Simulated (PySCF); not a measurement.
**Complexes of acetylene**

Gas-phase complexes of acetylene, each in one structure from a short search with a few starts, optimised by PBE0-D3(BJ)/def2-SVPD or PBE0-D3(BJ)/def2-TZVPD; other ways of binding may lie lower. Energies in kcal/mol, wB97M-D3(BJ)/def2-TZVPD, counterpoise-corrected (PySCF): interaction is complex less parts frozen as they stand in it, binding adds what it costs to deform them. Contacts are written partner···acetylene; electrostatic, Pauli and orbital are terms of the uncorrected same energy, whose rest is dispersion or correlation.

1 other partner is left out, for which the search missed the form known or expected to bind best.

Frequency runs check only 3 of the 5 structures; these show no clear imaginary mode. 2 further partners within 0.25 kcal/mol of a listed one are not ranked.

Question: Order these partners of acetylene by binding energy, strongest first: acetylene, hydrogen fluoride, formic acid, sulfur difluoride, fluoromethane.

Answer: formic acid (-5.1), hydrogen fluoride (-4.8), sulfur difluoride (-2.6), fluoromethane (-2.3), acetylene (-1.6).
| partner | contact | distance (Å) | binding | interaction | electrostatic | Pauli | orbital |
| --- | --- | --- | --- | --- | --- | --- | --- |
| formic acid | H···C | 2.22 | -5.1 | -5.4 | -8.5 | 8.8 | -4.1 |
| hydrogen fluoride | H···C | 2.17 | -4.8 | -4.9 | -6.7 | 7.1 | -4.5 |
| sulfur difluoride | S···C | 2.88 | -2.6 | -3.3 | -10.4 | 15.3 | -6.8 |
| fluoromethane | F···H | 2.28 | -2.3 | -2.3 | -3.0 | 2.3 | -0.8 |
| acetylene | C···H | 2.69 | -1.6 | -1.6 | -1.9 | 1.6 | -0.6 |

Cost: 10 timed runs behind this (inputs of 6 to 9 atoms) needed 10 s to 12 min of wall time each (median 38 s), on one thread of various Arm Neoverse and Intel Xeon processors. The hosts were shared, so the times are rough.
